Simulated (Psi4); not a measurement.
# C3H4O (methylketene): CCSD/cc-pVDZ

What is the vertical singlet–triplet gap of C3H4O (methylketene) at CCSD/cc-pVDZ? 

The results are computed with Psi4 1.11.

## 1. The structure to begin with

C3H4O has 8 atoms, charge 0, and is taken as a singlet. As SMILES, `CC=C=O`. The coordinates come from a PBE0-D4/def2-TZVP relaxation.

Bond lengths: C1–C2 1.502 Å, C2–C3 1.308 Å, C3–O4 1.160 Å, C1–H5 1.093 Å, C1–H6 1.093 Å, C1–H7 1.090 Å, C2–H8 1.084 Å. Angles: C1–C2–C3 123.5°, C2–C3–O4 179.9°, C1–C2–H8 121.0°, C3–C2–H8 115.6°, C2–C1–H5 111.1°, C2–C1–H6 111.1°, C2–C1–H7 111.3°, H5–C1–H6 107.9°, H5–C1–H7 107.7°, H6–C1–H7 107.7°.

## 2. A single-point energy at CCSD/cc-pVDZ

calc.dat

```
memory 2200 MB

molecule {
  0 1
  C     -0.527260     0.797080    -0.183660
  C     -0.086970    -0.563690     0.274760
  C      1.122630    -1.027770     0.097370
  O      2.196540    -1.437400    -0.061070
  H     -1.351730     0.723880    -0.897750
  H     -0.866500     1.405090     0.659100
  H      0.287360     1.332930    -0.671970
  H     -0.774070    -1.230150     0.783200
  symmetry c1
  no_reorient
  no_com
}

set basis cc-pVDZ
set puream true
set e_convergence 1e-09
set d_convergence 1e-08
set scf_type pk
set num_frozen_docc 4

e, wfn = energy("ccsd", return_wfn=True)
print_variables()
```

The run is started by

```sh
$ psi4 -i calc.dat -o calc.out -n 1
```

calc.out:

```text
[...]
  Running in c1 symmetry.
[...]
  Nuclear repulsion =  102.657274662979461
[...]
  Multiplicity = 1
[...]
  Nalpha       = 15
  Nbeta        = 15
[...]
    Number of basis functions: 76
[...]
   @RHF iter   1:  -190.68273373523064   -7.57006e-01   5.51088e-03 DIIS/ADIIS
[...]
   @RHF iter  13:  -190.77695695238765   -2.10321e-12   3.30448e-09 DIIS
[...]
    Orbital Energies [Eh]
    ---------------------
    Doubly Occupied:
       1A    -20.622096     2A    -11.376124     3A    -11.249479
       4A    -11.241132     5A     -1.466926     6A     -1.083137
       7A     -0.931366     8A     -0.741498     9A     -0.679299
      10A     -0.637530    11A     -0.617251    12A     -0.574433
      13A     -0.552984    14A     -0.528620    15A     -0.341551
[...]
  @RHF Final Energy:  -190.77695695238765
   => Energetics <=
    Nuclear Repulsion Energy =            102.6572746629794608
    One-Electron Energy =                -461.5816081843106531
    Two-Electron Energy =                 168.1473765689435140
    Total Energy =                       -190.7769569523876498
[...]
 Multipole Moments:
 ------------------------------------------------------------------------------------
     Multipole            Electronic (a.u.)      Nuclear  (a.u.)        Total (a.u.)
 ------------------------------------------------------------------------------------
 L = 1.  Multiply by 2.5417464519 to convert [e a0] to [Debye]
 Dipole X            :        -34.5598680           33.8596970           -0.7001710
 Dipole Y            :         26.8562490          -26.5199062            0.3363428
 Dipole Z            :         -0.9001100            0.9729066            0.0727966
 Magnitude           :                                                    0.7801700
[...]
      * MP2 total energy                      = -191.354719540797078
[...]
      * CCSD total energy                     = -191.383095140581560
[...]
```

It took 18 s on 1 thread of Intel Xeon Platinum 8259CL at 2.50GHz (Skylake/Cascade Lake), shared host; peak memory 0.44 GiB.

## 3. The triplet at the same level

calc.py

```python
import psi4

psi4.set_memory('2200 MB')
psi4.set_num_threads(1)
psi4.set_output_file('run.log', False)

geom = psi4.geometry("""
0 3
C     -0.527260     0.797080    -0.183660
C     -0.086970    -0.563690     0.274760
C      1.122630    -1.027770     0.097370
O      2.196540    -1.437400    -0.061070
H     -1.351730     0.723880    -0.897750
H     -0.866500     1.405090     0.659100
H      0.287360     1.332930    -0.671970
H     -0.774070    -1.230150     0.783200
units angstrom
symmetry c1
no_reorient
no_com
""")

psi4.set_options({
    'reference': 'uhf',
    'puream': True,
    'e_convergence': 1e-09,
    'd_convergence': 1e-08,
    'scf_type': 'pk',
    'num_frozen_docc': 4,
    'maxiter': 100,
})

e_tot = psi4.energy("ccsd/cc-pVDZ")
print(f'total energy {e_tot:.8f} hartree = {e_tot * 27.211386:.5f} eV')
for k, v in sorted(psi4.core.scalar_variables().items()):
    print(f'{k:45s} {v:18.10f}')
```

The run is started by

```sh
$ python calc.py
```

run.log:

```text
[...]
  Running in c1 symmetry.
[...]
  Nuclear repulsion =  102.657274662979461
[...]
  Multiplicity = 3
[...]
  Nalpha       = 16
  Nbeta        = 14
[...]
    Number of basis functions: 76
[...]
   @UHF iter   1:  -190.56763660236783   -6.41909e-01   5.05665e-03 DIIS/ADIIS
[...]
   @UHF iter  18:  -190.67538066286519   -1.44951e-12   5.40530e-09 DIIS
[...]
   @S^2 Observed:                2.050028944E+00
[...]
    Orbital Energies [Eh]
    ---------------------
    Alpha Occupied:
       1A    -20.601244     2A    -11.306160     3A    -11.280925
       4A    -11.250183     5A     -1.456514     6A     -1.129040
       7A     -0.954917     8A     -0.756607     9A     -0.701485
      10A     -0.666319    11A     -0.640986    12A     -0.595855
      13A     -0.592886    14A     -0.551078    15A     -0.415585
      16A     -0.242596
    Alpha Virtual:
      17A      0.184256    18A      0.207882    19A      0.230518
      20A      0.241196    21A      0.250228    22A      0.352287
      23A      0.408578    24A      0.462939    25A      0.592212
[...]
  @UHF Final Energy:  -190.67538066286519
   => Energetics <=
    Nuclear Repulsion Energy =            102.6572746629794608
    One-Electron Energy =                -461.7114028307752847
    Two-Electron Energy =                 168.3787475049306579
    Total Energy =                       -190.6753806628651944
  UHF NO Occupations:
  HONO-2 :   14  A 1.9813380
  HONO-1 :   15  A 1.0000000
[...]
 Multipole Moments:
 ------------------------------------------------------------------------------------
     Multipole            Electronic (a.u.)      Nuclear  (a.u.)        Total (a.u.)
 ------------------------------------------------------------------------------------
 L = 1.  Multiply by 2.5417464519 to convert [e a0] to [Debye]
 Dipole X            :        -34.9774681           33.8596970           -1.1177711
 Dipole Y            :         27.0707389          -26.5199062            0.5508327
 Dipole Z            :         -0.8627695            0.9729066            0.1101371
 Magnitude           :                                                    1.2509832
[...]
      * MP2 total energy                      = -191.214397141609851
[...]
      * CCSD total energy                     = -191.254539262738604
```

On the terminal:

```text
total energy -191.25453926 hartree = -5204.30109 eV
CC D1 DIAGNOSTIC                                    0.0000000000
CC D2 DIAGNOSTIC                                    0.0000000000
CC NEW D1 DIAGNOSTIC                                0.0000000000
CC T1 DIAGNOSTIC                                    0.0273724693
CCSD CORRELATION ENERGY                            -0.5791585999
CCSD DOUBLES ENERGY                                -0.5791585999
CCSD ITERATIONS                                    21.0000000000
CCSD OPPOSITE-SPIN CORRELATION ENERGY              -0.4492176115
CCSD SAME-SPIN CORRELATION ENERGY                  -0.1299409884
CCSD SINGLES ENERGY                                -0.0000000000
CCSD TOTAL ENERGY                                -191.2545392627
CURRENT CORRELATION ENERGY                         -0.5791585999
CURRENT ENERGY                                   -191.2545392627
CURRENT REFERENCE ENERGY                         -190.6753806629
DD SOLVATION ENERGY                                 0.0000000000
HF KINETIC ENERGY                                 191.0094638711
HF POTENTIAL ENERGY                              -381.6848445340
HF TOTAL ENERGY                                  -190.6753806629
HF VIRIAL RATIO                                     1.9982509599
MP2 CORRELATION ENERGY                             -0.5390164787
MP2 DOUBLES ENERGY                                 -0.5390164787
MP2 OPPOSITE-SPIN CORRELATION ENERGY               -0.3990521945
MP2 SAME-SPIN CORRELATION ENERGY                   -0.1399642843
MP2 SINGLES ENERGY                                 -0.0000000000
MP2 TOTAL ENERGY                                 -191.2143971416
NUCLEAR REPULSION ENERGY                          102.6572746630
ONE-ELECTRON ENERGY                              -461.7114028308
PCM POLARIZATION ENERGY                             0.0000000000
PE ENERGY                                           0.0000000000
SCF ITERATION ENERGY                             -190.6753806629
SCF ITERATIONS                                     18.0000000000
SCF TOTAL ENERGY                                 -190.6753806629
TWO-ELECTRON ENERGY                               168.3787475049
```

Run time: 47 s. Hardware: 1 thread of Intel Xeon Platinum 8259CL at 2.50GHz (Skylake/Cascade Lake), shared host; peak memory 0.46 GiB.

## 4. Outcome

Level: CCSD/cc-pVDZ, 4 core orbitals frozen.

| quantity | value |
| --- | --- |
| singlet: total energy | -191.38310 Eh |
| singlet: HOMO energy (Hartree–Fock orbitals) | -9.29 eV |
| singlet: LUMO energy (Hartree–Fock orbitals) | 3.68 eV |
| singlet: HOMO–LUMO gap (Hartree–Fock orbitals) | 12.97 eV |
| singlet: correlation energy (4 core orbitals frozen) | -606.1 mEh |
| singlet: T1 diagnostic | 0.015 |
| triplet: total energy | -191.25454 Eh |
| triplet: HOMO energy (Hartree–Fock orbitals) (highest over α and β) | -6.60 eV |
| triplet: LUMO energy (Hartree–Fock orbitals) (lowest over α and β) | 1.08 eV |
| triplet: correlation energy (4 core orbitals frozen) | -579.2 mEh |
| triplet: ⟨S²⟩ of the reference determinant | 2.050 |
| triplet: T1 diagnostic | 0.027 |
| vertical energy of the triplet above the singlet | 3.498 eV |

What this shows: At this shape the triplet lies 3.50 eV (81 kcal/mol) above the singlet.
